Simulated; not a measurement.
Input file:

```yaml
crystal:
  periodic: [false, false, false]
  atoms:
    - {symbol: Ge, position_ang: [0.019165, 0.000000, 1.227623]}
    - {symbol: Ge, position_ang: [0.019165, 0.000000, -1.227623]}
    - {symbol: H, position_ang: [-0.690593, 1.252282, 1.800430]}
    - {symbol: H, position_ang: [-0.690593, -1.252282, 1.800430]}
    - {symbol: H, position_ang: [-0.690593, 1.252282, -1.800430]}
    - {symbol: H, position_ang: [-0.690593, -1.252282, -1.800430]}
basis:
  gaussian: {orbitals: cc-pVDZ}
total_charge: 1
magnetization: {spin_polarized: true, initial_magnetization: 3}
hamiltonian: {xc: hf}
output: {orbitals: {seedname: orbitals}}
```

```sh
$ dft run in.yaml --threads 1 --pin off --events-out ev --progress --plain --max-ram 2393MiB
```

Log:

```
826 factors; integrals over basis functions are off by at most 8.6e-4 eV
mean field evaluation 1: about -112996.3435 eV, gradient 8.6e0 eV
mean field evaluation 2: about -112996.3499 eV, gradient 8.6e0 eV
mean field evaluation 4: about -112997.4382 eV, gradient 9.2e-1 eV
mean field evaluation 8: about -112997.4589 eV, gradient 5.7e-4 eV
mean field evaluation 16: about -112997.2317 eV, gradient 1.3e0 eV
mean field evaluation 32: about -112997.4281 eV, gradient 9.2e-1 eV
mean field -112997.45898630 eV, -4152.5800253180 hartree, gradient 2.4e-5 eV, S^2 3.761680; 0 other end points of the search recorded, 0 dependent functions left out
reference -112997.45898630 eV, -4152.5800253180 hartree; 35, 32 occupied and 39, 42 virtual orbitals, 826 factors
Total energy: -112997.45898630 eV, -4152.5800253180 hartree
```

Ran on 1 thread of Arm Neoverse V2, shared host: 2.7 s wall, 0.19 GiB peak host memory.
